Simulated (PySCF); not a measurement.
Lewis adducts of Ga(CH3)3. All species are isolated molecules in the gas phase. One relaxed conformer stands for each flexible species; it need not be the lowest. Strings in code marks are SMILES.

Computed with PySCF with B3LYP-D3(BJ)/def2-TZVP // PBE0-D3(BJ)/def2-SVP. All candidates: neutral, multiplicity 1. B3LYP has the VWN-RPA correlation part, as in Gaussian. Excitations are Tamm–Dancoff values on a coarser integration grid. The basis has no diffuse functions, so Rydberg states are missing or too high.

| Property | Result |
|---|---|
| dipole moment | 5.41 D |
| S1 excitation (TDA) | 4.50 eV |
| HOMO–LUMO gap | 5.32 eV |

Question: Which member has these values?
(A) [Ga(CH3)3(N(CH3)3)]
(B) `c1ccncc1`
(C) `COC`
(D) [Ga(CH3)3(NCH)]

Answer: D, [Ga(CH3)3(NCH)]. The others give `c1ccncc1`: 2.22 D, 4.83 eV, 6.12 eV; `COC`: 1.16 D, 7.14 eV, 8.23 eV; [Ga(CH3)3(N(CH3)3)]: 4.11 D, 6.10 eV, 6.85 eV
